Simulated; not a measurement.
Input (CCSD(T)/6-31G*):

Input:
```yaml
crystal:
  periodic: [false, false, false]
  atoms:
    - {symbol: C, position_ang: [1.25811390, -0.39527654, -0.00165926]}
    - {symbol: C, position_ang: [0.11989565, 0.60015541, -0.00836938]}
    - {symbol: N, position_ang: [-1.22240368, -0.12486235, 0.00816391]}
    - {symbol: H, position_ang: [2.20053556, 0.15158906, -0.01375427]}
    - {symbol: H, position_ang: [1.24981792, -1.01581769, 0.89610031]}
    - {symbol: H, position_ang: [1.24027555, -1.03872164, -0.88300628]}
    - {symbol: H, position_ang: [0.11163414, 1.22156711, -0.90196144]}
    - {symbol: H, position_ang: [0.12113265, 1.24436577, 0.86896693]}
    - {symbol: H, position_ang: [-1.30874728, -0.71355094, 0.84090172]}
    - {symbol: H, position_ang: [-1.31759220, -0.73478083, -0.80816955]}
    - {symbol: H, position_ang: [-2.00828788, 0.53011236, 0.00394702]}
basis:
  gaussian:
    orbitals: 6-31G*
total_charge: 1
magnetization: {spin_polarized: false}
correlation: {method: ccsd_t, electrons: outside_noble_gas}
```

End of the output:

```
mean field evaluation 16: about -3663.0893 eV, gradient 1.4e-1 eV
mean field -3663.08480120 eV, -134.6158835160 hartree, gradient 2.0e-6 eV, S^2 0.000000; 0 other end points of the search recorded, 0 dependent functions left out
3 core orbitals not correlated
reference -3663.08480120 eV, -134.6158835160 hartree; 10, 10 occupied and 48, 48 virtual orbitals, 682 factors
second order -11.57918107 eV of doubles, -0.00000000 eV of singles
coupled cluster: 0.14 GiB planned
cycle   1  -12.31675649 eV  change   -7.4e-1 eV  update   6.6e-2
cycle   2  -12.66587067 eV  change   -3.5e-1 eV  update   2.0e-2
cycle   3  -12.71255860 eV  change   -4.7e-2 eV  update   6.0e-3
cycle   4  -12.71464090 eV  change   -2.1e-3 eV  update   1.5e-3
cycle   5  -12.71512526 eV  change   -4.8e-4 eV  update   3.7e-4
cycle   6  -12.71517234 eV  change   -4.7e-5 eV  update   9.8e-5
cycle   7  -12.71516387 eV  change    8.5e-6 eV  update   2.1e-5
perturbative correction -0.29486756 eV, -0.0108361829 hartree
Total energy: -3676.09483263 eV, -135.0939933527 hartree
```
